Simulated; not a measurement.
in.yaml

```yaml
crystal:
  periodic: [false, false, false]
  atoms:
    - {symbol: B, position_ang: [0.084376, 0.005225, 1.516498]}
    - {symbol: B, position_ang: [-0.080498, 0.013599, 0.006591]}
    - {symbol: B, position_ang: [-0.003878, -0.018825, -1.523089]}
basis:
  gaussian: {orbitals: cc-pVDZ}
magnetization: {spin_polarized: true, initial_magnetization: 3}
hamiltonian: {xc: {name: wB97X-V}}
```

```sh
$ dft run in.yaml --threads 1 --pin off --events-out ev --progress --plain --max-ram 2393MiB
```

Q: Roughly how long does this take on 1 thread of Arm Neoverse V1, shared host, and how much host memory?

A: 12 s wall and 0.19 GiB.

```
      + integral(e_c_pw_opposite_spin*poly(b97_u_opposite, cos0, cos1)) + vv10(b, c)
399 factors; integrals over basis functions are off by at most 1.2e-3 eV
138 factors; integrals over basis functions are off by at most 5.2e-6 eV
mean field evaluation 1: about -2017.3341 eV, gradient 1.0e1 eV
mean field evaluation 2: about -2018.0516 eV, gradient 4.8e0 eV
mean field evaluation 4: about -2018.3743 eV, gradient 9.3e-1 eV
mean field evaluation 8: about -2018.5764 eV, gradient 2.7e-1 eV
mean field evaluation 16: about -2018.5899 eV, gradient 5.4e-3 eV
mean field evaluation 32: about -2018.5899 eV, gradient 6.4e-6 eV
mean field -2018.58989383 eV, -74.1818103488 hartree, gradient 6.4e-6 eV, S^2 3.754393; 4 other end points of the search recorded, 0 dependent functions left out
reference -2018.58989405 eV, -74.1818103570 hartree; 9, 6 occupied and 33, 36 virtual orbitals, 399 factors
Total energy: -2018.58989405 eV, -74.1818103570 hartree
```
